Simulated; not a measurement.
## Molecular dynamics of FH7Si2

input.yaml

```yaml
crystal:
  periodic: [false, false, false]
  atoms:
    - { symbol: Si, position_ang: [-0.352627, 0.029375, -0.002765] }
    - { symbol: Si, position_ang: [0.006389, -0.01459, 2.594044] }
    - { symbol: H, position_ang: [-1.117182, -0.11839, 3.56826] }
    - { symbol: H, position_ang: [0.895267, -1.189629, 2.746816] }
    - { symbol: H, position_ang: [0.725878, 1.261619, 2.812414] }
    - { symbol: F, position_ang: [1.28781, 0.141936, 0.13207] }
    - { symbol: H, position_ang: [-0.682057, 1.356584, -0.557289] }
    - { symbol: H, position_ang: [-0.493994, -1.30026, -0.62688] }
    - { symbol: H, position_ang: [-1.994707, -0.096025, 0.339388] }
    - { symbol: H, position_ang: [-1.284976, -0.070619, 1.294041] }
basis:
  gaussian: { orbitals: "6-31G*" }
hamiltonian:
  xc: b3lyp
  dispersion: d4
md:
  timestep: 0.5
  n_steps: 200
  ensemble: nve
  temperature: 100.0
  initial_velocities: maxwell_boltzmann
  seed: 4506
```

Command:

```bash
$ dft run input.yaml --threads 1 --pin off --max-ram 2048MiB --backend cpu --events-out ev --progress --plain --runs-dir out
```

It starts at the highest image of a converged band. Of that band: Neighbouring images differ by up to 2.0 eV, so the band resolves the path poorly. A vibrational analysis at the climbing image gives one clearly imaginary mode, 1371i cm⁻¹: a first-order saddle point.

Output, in part (step lines, the closing report, with atoms numbered from 0):

```
md step     0: t =     0.00 fs  T =   100.0 K  F+E_penalty+E_count = -18584.50362471 eV  E_kin = 0.103408 eV  conserved = -18584.40021671 eV  (22 SCF iters)
md step     1: t =     0.50 fs  T =    98.6 K  F+E_penalty+E_count = -18584.50215985 eV  E_kin = 0.101961 eV  conserved = -18584.40019889 eV  (23 SCF iters)
md step     2: t =     1.00 fs  T =    94.7 K  F+E_penalty+E_count = -18584.49803252 eV  E_kin = 0.097876 eV  conserved = -18584.40015640 eV  (23 SCF iters)
md step     3: t =     1.50 fs  T =    88.8 K  F+E_penalty+E_count = -18584.49190325 eV  E_kin = 0.091807 eV  conserved = -18584.40009650 eV  (23 SCF iters)
md step     4: t =     2.00 fs  T =    81.9 K  F+E_penalty+E_count = -18584.48471299 eV  E_kin = 0.084685 eV  conserved = -18584.40002798 eV  (22 SCF iters)
md step     5: t =     2.50 fs  T =    75.0 K  F+E_penalty+E_count = -18584.47754399 eV  E_kin = 0.077584 eV  conserved = -18584.39995953 eV  (23 SCF iters)
md step     6: t =     3.00 fs  T =    69.2 K  F+E_penalty+E_count = -18584.47147938 eV  E_kin = 0.071580 eV  conserved = -18584.39989915 eV  (24 SCF iters)
md step     7: t =     3.50 fs  T =    65.4 K  F+E_penalty+E_count = -18584.46747818 eV  E_kin = 0.067626 eV  conserved = -18584.39985230 eV  (24 SCF iters)
[... lines left out ...]
Total energy: -18586.13773032 eV, -683.0279634525 hartree
Atom 0 at     0.336803     0.110233     0.267721 Å, force    -3.339296     0.141038     1.376020 eV/Å
Atom 1 at    -0.095093    -0.044749     2.896201 Å, force     1.449848    -0.200296    -1.834629 eV/Å
Atom 2 at    -1.539795     0.122135     2.969680 Å, force    -0.571732    -0.021262    -0.017933 eV/Å
Atom 3 at     0.399772    -1.314850     3.467450 Å, force    -0.205475    -0.318594    -0.078017 eV/Å
Atom 4 at     0.594209     0.960815     3.695841 Å, force     0.139532     0.619002     0.149323 eV/Å
Atom 5 at     1.581820     0.191794    -0.695259 Å, force     1.752614     0.120055    -0.209142 eV/Å
Atom 6 at    -0.599843     1.235805    -0.140671 Å, force     0.547708     0.109571     0.349975 eV/Å
Atom 7 at    -0.501855    -0.991525    -0.287466 Å, force     0.226781    -0.449512     0.264407 eV/Å
Atom 8 at   -11.771284    -1.445027    -0.354825 Å, force    -1.648289     0.887663     0.528979 eV/Å
Atom 9 at   -12.455838    -1.076377    -0.135121 Å, force     1.648309    -0.887665    -0.528983 eV/Å
Dipole moment:    -0.084346    -0.020235     0.304115 e Å
```

The steps, from the saved trajectory:

| time (fs) | T (K) | potential energy less start (eV) | conserved less start (meV/atom) |
| --- | --- | --- | --- |
| 0 | 100 | 0.000 | 0.00 |
| 3 | 69 | 0.032 | 0.03 |
| 6 | 92 | 0.008 | 0.04 |
| 9 | 240 | -0.144 | 0.07 |
| 12 | 629 | -0.548 | -0.10 |
| 15 | 1225 | -1.166 | -0.24 |
| 18 | 1626 | -1.578 | 0.03 |
| 21 | 1903 | -1.865 | -0.06 |
| 24 | 2026 | -1.993 | -0.14 |
| 27 | 2095 | -2.064 | -0.11 |
| 30 | 2242 | -2.216 | -0.06 |
| 33 | 2315 | -2.290 | 0.08 |
| 36 | 2364 | -2.343 | -0.15 |
| 39 | 2255 | -2.230 | -0.19 |
| 42 | 2059 | -2.027 | -0.08 |
| 45 | 1972 | -1.935 | 0.03 |
| 48 | 1993 | -1.956 | 0.12 |
| 51 | 2190 | -2.163 | -0.16 |
| 54 | 2304 | -2.281 | -0.22 |
| 57 | 2266 | -2.240 | -0.10 |
| 60 | 2196 | -2.167 | 0.04 |
| 63 | 2188 | -2.158 | 0.12 |
| 66 | 2354 | -2.333 | -0.19 |
| 69 | 2391 | -2.372 | -0.23 |
| 72 | 2251 | -2.225 | -0.09 |
| 75 | 2044 | -2.010 | 0.05 |
| 78 | 1837 | -1.795 | 0.13 |
| 81 | 1850 | -1.811 | -0.17 |
| 84 | 1889 | -1.852 | -0.21 |
| 87 | 1892 | -1.854 | -0.07 |
| 90 | 1863 | -1.823 | 0.04 |
| 93 | 1728 | -1.682 | 0.11 |
| 96 | 1713 | -1.669 | -0.18 |
| 99 | 1728 | -1.686 | -0.21 |

All steps were run. The conserved energy stayed within 0.32 meV per atom of its start (net change 0.05 meV per atom), so the integration is sound. The kinetic energy rose, since the run started high on the potential surface and went downhill. It ends in pieces (FH5Si2 + H2), so much of that is their flight and rotation, not heat. A run of 0.1 ps of so small a system gives no equilibrium averages. The orbitals stay closed-shell, which can raise the energy where a bond breaks towards radicals; this wasn't checked here.

Between its relaxed ends the band would form Si1–H9, Si2–H10 and break Si1–Si2, H9–H10. These pairs go: Si1–H9 1.68 → 12.22 Å, Si2–H10 1.83 → 12.77 Å, Si1–Si2 2.62 → 2.67 Å, H9–H10 1.19 → 0.81 Å. In the last frame they stand as before the step (other bonds may differ from the relaxed reactants and products). Also parted: Si1–H10 1.60 → 12.85 Å. It ends as FH5Si2 + H2. Pairs count as bonded within 1.25 times the sum of covalent radii (0.12 Å more for H–H).

Last frame:

```xyz
10
Properties=species:S:1:pos:R:3
Si 0.337 0.110 0.268
Si -0.095 -0.045 2.896
H -1.540 0.122 2.970
H 0.400 -1.315 3.467
H 0.594 0.961 3.696
F 1.582 0.192 -0.695
H -0.600 1.236 -0.141
H -0.502 -0.992 -0.287
H -11.771 -1.445 -0.355
H -12.456 -1.076 -0.135
```

Run time: 10 min on 1 thread of Intel(R) Xeon(R) Platinum 8259CL CPU @ 2.50GHz (Skylake/Cascade Lake) (shared host), peak memory 0.16 GiB.
